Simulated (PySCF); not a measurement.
# One shape, several levels: C3H8S (ethyl methyl sulfide)

Wanted: a comparison of 6 runs (HF/6-31G, HF/def2-SVP, HF/def2-TZVP, B3LYP/6-31G*, PBE0/def2-SVP) of C3H8S (ethyl methyl sulfide). 

Program for the calculation: PySCF 2.14.0.

## 1. Starting point

The species is C3H8S (12 atoms), meant as a singlet with charge 0. SMILES: `CCSC`. The shape is that of a PBE0-D4/def2-TZVP optimisation. This is one conformer, not always the lowest.

Bond lengths: C1–C2 1.516 Å, C2–S3 1.805 Å, S3–C4 1.796 Å, C1–H5 1.092 Å, C1–H6 1.094 Å, C1–H7 1.091 Å, C2–H8 1.094 Å, C2–H9 1.093 Å, C4–H10 1.092 Å, C4–H11 1.091 Å, C4–H12 1.090 Å. Some angles: C1–C2–S3 114.9°, C2–S3–C4 100.7°, C1–C2–H8 111.2°, C1–C2–H9 110.6°, S3–C2–H8 108.5°, S3–C2–H9 104.3°, C2–C1–H5 111.5°, C2–C1–H6 110.5°, C2–C1–H7 110.8°, S3–C4–H10 111.0°.

## 2. Energy and gradient at HF/6-31G (run 1)

Input file mol.xyz:

```xyz
12

C     -0.716500     1.338140     0.194560
C     -0.436280     0.090430     1.008430
S      1.191390    -0.641460     0.738740
C      1.009310    -1.246600    -0.942860
H     -0.711480     1.127540    -0.876850
H     -1.700480     1.745720     0.444170
H      0.034520     2.105640     0.390200
H     -1.195890    -0.677020     0.831520
H     -0.456940     0.316320     2.077610
H      0.169260    -1.940130    -1.020310
H      0.886020    -0.434880    -1.660900
H      1.927070    -1.783700    -1.184310
```

Input file calc.py:

```python
# CCSC
import pyscf.grad
from pyscf import gto

system = gto.M(
    atom='mol.xyz',
    charge=0,
    verbose=4,
    max_memory=1860,
    basis='6-31g',
)

mf = system.RHF()
mf.conv_tol = 1e-10
mf.kernel()
if not mf.converged:
    mf = mf.newton().run(mf.mo_coeff, mf.mo_occ)

energy = mf.e_tot
print(f'total energy: {energy:.8f} hartree')
grad = mf.Gradients().kernel()
dip = mf.dip_moment()
pop, q = mf.mulliken_pop()
```

Run with:

```sh
$ OMP_NUM_THREADS=1 python calc.py
```

Output:

```text
PySCF version 2.14.0

[... 66 lines left out ...]
converged SCF energy = -515.68289753046
total energy: -515.68289753 hartree
[... 11 lines left out ...]
Dipole moment(X, Y, Z, Debye): -1.65318,  0.23016, -1.20955
[... 30 lines left out ...]
pop of  2 S 4py           0.52095
pop of  2 S 4pz           0.17398
pop of  3 C 1s            1.99772
pop of  3 C 2s            0.63507
pop of  3 C 3s            0.80986
pop of  3 C 2px           0.72169
pop of  3 C 2py           0.70658
pop of  3 C 2pz           0.62257
pop of  3 C 3px           0.42693
pop of  3 C 3py           0.41428
pop of  3 C 3pz           0.37965
pop of  4 H 1s            0.53608
pop of  4 H 2s            0.30745
pop of  5 H 1s            0.53251
pop of  5 H 2s            0.30554
pop of  6 H 1s            0.53219
pop of  6 H 2s            0.29370
pop of  7 H 1s            0.53243
pop of  7 H 2s            0.27964
pop of  8 H 1s            0.53089
pop of  8 H 2s            0.26676
pop of  9 H 1s            0.52978
pop of  9 H 2s            0.28651
pop of  10 H 1s           0.53118
pop of  10 H 2s           0.28012
pop of  11 H 1s           0.52716
pop of  11 H 2s           0.27244
 ** Mulliken atomic charges  **
charge of    0C =     -0.44085
charge of    1C =     -0.57413
charge of    2S =      0.27371
charge of    3C =     -0.71435
charge of    4H =      0.15647
charge of    5H =      0.16195
charge of    6H =      0.17410
charge of    7H =      0.18792
charge of    8H =      0.20235
charge of    9H =      0.18371
charge of   10H =      0.18870
charge of   11H =      0.20040
```

Run time: 12 s. Hardware: 1 thread of Intel Xeon at 2.50GHz (Skylake/Cascade Lake), shared host; peak memory 0.13 GiB.

## 3. Energy and gradient at HF/def2-SVP (run 2)

Input file input.py:

```python
from pyscf import gto, scf

mol = gto.M(
    atom=[
    ('C', (-0.716500, 1.338140, 0.194560)),
    ('C', (-0.436280, 0.090430, 1.008430)),
    ('S', (1.191390, -0.641460, 0.738740)),
    ('C', (1.009310, -1.246600, -0.942860)),
    ('H', (-0.711480, 1.127540, -0.876850)),
    ('H', (-1.700480, 1.745720, 0.444170)),
    ('H', (0.034520, 2.105640, 0.390200)),
    ('H', (-1.195890, -0.677020, 0.831520)),
    ('H', (-0.456940, 0.316320, 2.077610)),
    ('H', (0.169260, -1.940130, -1.020310)),
    ('H', (0.886020, -0.434880, -1.660900)),
    ('H', (1.927070, -1.783700, -1.184310)),
],
    verbose=4,
    max_memory=1860,
    charge=0,
    basis='def2-svp',
)

hf = scf.RHF(mol)
hf.conv_tol = 1e-10
hf.kernel()
if not hf.converged:
    hf = hf.newton().run(hf.mo_coeff, hf.mo_occ)

e_final = hf.e_tot
print(f'total energy: {e_final:.8f} hartree')
grad = hf.nuc_grad_method().kernel()
hf.analyze()
```

Run with:

```sh
$ OMP_NUM_THREADS=1 python input.py
```

Output:

```text
PySCF version 2.14.0

[... 85 lines left out ...]
DFT Exchange-Correlation Energy =      -43.450696357493428
[... 11 lines left out ...]
MO #10  energy= -0.987560670418206 occ= 2
[... 9 lines left out ...]
MO #20  energy= -0.422863097485036 occ= 2
[... 9 lines left out ...]
MO #30  energy= 0.307631784855866  occ= 0
[... 9 lines left out ...]
MO #40  energy= 0.725240600279021  occ= 0
[... 9 lines left out ...]
MO #50  energy= 0.945689904216114  occ= 0
[... 9 lines left out ...]
MO #60  energy= 1.37165429846836   occ= 0
[... 9 lines left out ...]
MO #70  energy= 2.00950989415904   occ= 0
[... 9 lines left out ...]
MO #80  energy= 2.24284019690646   occ= 0
[... 9 lines left out ...]
MO #90  energy= 2.77156633008108   occ= 0
[... 9 lines left out ...]
MO #100 energy= 3.39375842998553   occ= 0
[... 76 lines left out ...]
pop of  6 H 2pz           0.00006
pop of  7 H 1s            0.90848
pop of  7 H 2s            0.00833
pop of  7 H 2px           0.00092
pop of  7 H 2py           0.00098
pop of  7 H 2pz           0.00004
pop of  8 H 1s            0.89533
pop of  8 H 2s            0.00888
pop of  8 H 2px           0.00005
pop of  8 H 2py           0.00009
pop of  8 H 2pz           0.00176
pop of  9 H 1s            0.90032
pop of  9 H 2s            0.00827
pop of  9 H 2px           0.00101
pop of  9 H 2py           0.00080
pop of  9 H 2pz           0.00006
pop of  10 H 1s           0.89936
pop of  10 H 2s           0.00817
pop of  10 H 2px          0.00003
pop of  10 H 2py          0.00100
pop of  10 H 2pz          0.00088
pop of  11 H 1s           0.88503
pop of  11 H 2s           0.00884
pop of  11 H 2px          0.00119
pop of  11 H 2py          0.00049
pop of  11 H 2pz          0.00017
 ** Mulliken atomic charges  **
charge of    0C =     -0.23218
charge of    1C =     -0.17540
charge of    2S =      0.00380
charge of    3C =     -0.29630
charge of    4H =      0.07682
charge of    5H =      0.07924
charge of    6H =      0.08452
charge of    7H =      0.08125
charge of    8H =      0.09388
charge of    9H =      0.08953
charge of   10H =      0.09056
charge of   11H =      0.10428
Dipole moment(X, Y, Z, Debye): -1.34534,  0.15619, -1.01712
```

Run time: 21 s. Hardware: 1 thread of Intel Xeon at 2.50GHz (Skylake/Cascade Lake), shared host; peak memory 0.21 GiB.

Run 3 isn't shown in full; the table further down has it.

## 4. Energy and forces at B3LYP/6-31G(d) (spherical functions) (run 4)

Input file job.py:

```python
from pyscf import gto, dft

molecule = gto.Mole()
molecule.atom = '''
C     -0.716500     1.338140     0.194560
C     -0.436280     0.090430     1.008430
S      1.191390    -0.641460     0.738740
C      1.009310    -1.246600    -0.942860
H     -0.711480     1.127540    -0.876850
H     -1.700480     1.745720     0.444170
H      0.034520     2.105640     0.390200
H     -1.195890    -0.677020     0.831520
H     -0.456940     0.316320     2.077610
H      0.169260    -1.940130    -1.020310
H      0.886020    -0.434880    -1.660900
H      1.927070    -1.783700    -1.184310
'''
molecule.verbose = 4
molecule.basis = '6-31g*'
molecule.max_memory = 1860
molecule.build()

mf = dft.RKS(molecule)
mf.xc = 'b3lyp'
mf.grids.level = 5
mf.conv_tol = 1e-10
mf.kernel()
if not mf.converged:
    mf = mf.newton().run(mf.mo_coeff, mf.mo_occ)

etot = mf.e_tot
print(f'total energy: {etot:.8f} hartree')
grad = mf.nuc_grad_method().kernel()
mf.analyze()
```

Run with:

```sh
$ OMP_NUM_THREADS=1 python job.py
```

Output:

```text
PySCF version 2.14.0

[... 96 lines left out ...]
Nuclear Repulsion Energy =             171.671228075497112
[... 9 lines left out ...]
MO #4   energy= -10.1725023766744  occ= 2
[... 7 lines left out ...]
MO #12  energy= -0.57606501290306  occ= 2
[... 7 lines left out ...]
MO #20  energy= -0.301565533606228 occ= 2
[... 7 lines left out ...]
MO #28  energy= 0.167350144747541  occ= 0
[... 7 lines left out ...]
MO #36  energy= 0.415957452326931  occ= 0
[... 7 lines left out ...]
MO #44  energy= 0.696848772884873  occ= 0
[... 7 lines left out ...]
MO #52  energy= 0.919101245985538  occ= 0
[... 7 lines left out ...]
MO #60  energy= 1.27177747289636   occ= 0
[... 7 lines left out ...]
MO #68  energy= 1.99527454108139   occ= 0
[... 7 lines left out ...]
MO #76  energy= 2.59899146020992   occ= 0
[... 52 lines left out ...]
pop of  3 C 2py           1.12374
pop of  3 C 2pz           1.02669
pop of  3 C 3px           0.00286
pop of  3 C 3py           0.00323
pop of  3 C 3pz           0.00330
pop of  3 C 3dxy          0.00209
pop of  3 C 3dyz          0.00198
pop of  3 C 3dz^2         0.00207
pop of  3 C 3dxz          0.00032
pop of  3 C 3dx2-y2       0.00091
pop of  4 H 1s            0.89591
pop of  4 H 2s            0.00673
pop of  5 H 1s            0.89173
pop of  5 H 2s            0.00718
pop of  6 H 1s            0.88616
pop of  6 H 2s            0.00770
pop of  7 H 1s            0.89238
pop of  7 H 2s            0.00794
pop of  8 H 1s            0.87790
pop of  8 H 2s            0.00777
pop of  9 H 1s            0.88541
pop of  9 H 2s            0.00803
pop of  10 H 1s           0.88453
pop of  10 H 2s           0.00785
pop of  11 H 1s           0.86792
pop of  11 H 2s           0.00795
 ** Mulliken atomic charges  **
charge of    0C =     -0.29624
charge of    1C =     -0.23365
charge of    2S =      0.04232
charge of    3C =     -0.36935
charge of    4H =      0.09736
charge of    5H =      0.10109
charge of    6H =      0.10614
charge of    7H =      0.09968
charge of    8H =      0.11433
charge of    9H =      0.10657
charge of   10H =      0.10761
charge of   11H =      0.12413
Dipole moment(X, Y, Z, Debye): -1.37206,  0.16493, -1.02864
```

Run time: 62 s. Hardware: 1 thread of Intel Xeon at 2.50GHz (Skylake/Cascade Lake), shared host; peak memory 0.78 GiB.

Run 5 isn't shown in full; the table further down has it.

## 5. Energy and forces at PBE0/def2-SVP (run 6)

Input file job.py:

```python
from pyscf import gto, dft

molecule = gto.M(
    atom='''
C   -0.716500   1.338140   0.194560
C   -0.436280   0.090430   1.008430
S    1.191390  -0.641460   0.738740
C    1.009310  -1.246600  -0.942860
H   -0.711480   1.127540  -0.876850
H   -1.700480   1.745720   0.444170
H    0.034520   2.105640   0.390200
H   -1.195890  -0.677020   0.831520
H   -0.456940   0.316320   2.077610
H    0.169260  -1.940130  -1.020310
H    0.886020  -0.434880  -1.660900
H    1.927070  -1.783700  -1.184310
''',
    max_memory=1860,
    spin=0,
    verbose=4,
    basis='def2-svp',
)

mf = dft.RKS(molecule, xc='pbe0')
mf.conv_tol = 1e-10
mf.grids.level = 5
mf.kernel()
if not mf.converged:
    mf = mf.newton().run(mf.mo_coeff, mf.mo_occ)

energy = mf.e_tot
print('E(%s) = %.9f' % ('PBE0', energy))
grad = mf.nuc_grad_method().kernel()
dip = mf.dip_moment()
pop, q = mf.mulliken_pop()
```

Run with:

```sh
$ OMP_NUM_THREADS=1 python job.py
```

Output:

```text
PySCF version 2.14.0

[... 79 lines left out ...]
converged SCF energy = -516.823892159812
[... 13 lines left out ...]
Dipole moment(X, Y, Z, Debye): -1.26377,  0.13137, -0.96323
[... 74 lines left out ...]
pop of  6 H 2py           0.00888
pop of  6 H 2pz           0.00510
pop of  7 H 1s            0.73950
pop of  7 H 2s            0.16630
pop of  7 H 2px           0.00860
pop of  7 H 2py           0.00920
pop of  7 H 2pz           0.00466
pop of  8 H 1s            0.73827
pop of  8 H 2s            0.15887
pop of  8 H 2px           0.00392
pop of  8 H 2py           0.00466
pop of  8 H 2pz           0.01423
pop of  9 H 1s            0.73430
pop of  9 H 2s            0.16756
pop of  9 H 2px           0.01079
pop of  9 H 2py           0.00895
pop of  9 H 2pz           0.00401
pop of  10 H 1s           0.73500
pop of  10 H 2s           0.16136
pop of  10 H 2px          0.00509
pop of  10 H 2py          0.01061
pop of  10 H 2pz          0.00820
pop of  11 H 1s           0.73109
pop of  11 H 2s           0.16114
pop of  11 H 2px          0.01214
pop of  11 H 2py          0.00747
pop of  11 H 2pz          0.00456
 ** Mulliken atomic charges  **
charge of    0C =     -0.05020
charge of    1C =     -0.19026
charge of    2S =     -0.12337
charge of    3C =     -0.16456
charge of    4H =      0.04250
charge of    5H =      0.04468
charge of    6H =      0.05166
charge of    7H =      0.07175
charge of    8H =      0.08006
charge of    9H =      0.07439
charge of   10H =      0.07974
charge of   11H =      0.08360
```

Run time: 72 s. Hardware: 1 thread of Intel Xeon at 2.50GHz (Skylake/Cascade Lake), shared host; peak memory 1 GiB.

## 6. The series

```
run                               level  integration grid  Cartesian functions  energy (Eh)  dipole moment (D)  HOMO energy (eV)  LUMO energy (eV)  wall time
  1                            HF/6-31G                 –                   no  -515.682898               2.06             -9.14              5.58       12 s
  2                         HF/def2-SVP                 –                   no  -515.575848               1.69             -9.03              4.63       21 s
  3                        HF/def2-TZVP                 –                   no  -515.844454               1.73             -9.05              3.77    2.4 min
  4  B3LYP/6-31G* (spherical functions)                 5                   no  -517.322168               1.72             -5.85              1.43       62 s
  5  B3LYP/6-31G* (Cartesian functions)                 5                  yes  -517.327109               1.72             -5.85              1.43       63 s
  6                       PBE0/def2-SVP                 5                   no  -516.823892               1.59             -6.11              1.71       72 s
```

## 7. Outcome

| quantity | value |
| --- | --- |
| run 6: total energy | -516.82389 Eh |
| run 6: dipole moment | 1.59 D |
| run 6: HOMO energy | -6.11 eV |
| run 6: LUMO energy | 1.71 eV |
| run 6: HOMO–LUMO gap | 7.82 eV |
| run 6: largest force on an atom | 0.329 eV/Å |

In words: The dipole moment (its size) runs from 1.59 D (PBE0/def2-SVP) to 2.06 D (HF/6-31G). The two ends differ in method and basis. The HOMO–LUMO gap runs from 7.27 eV (B3LYP/6-31G*) to 14.73 eV (HF/6-31G). Totals of different functionals can't be ranked against each other. All runs together took 6.3 min, the longest 2.4 min.
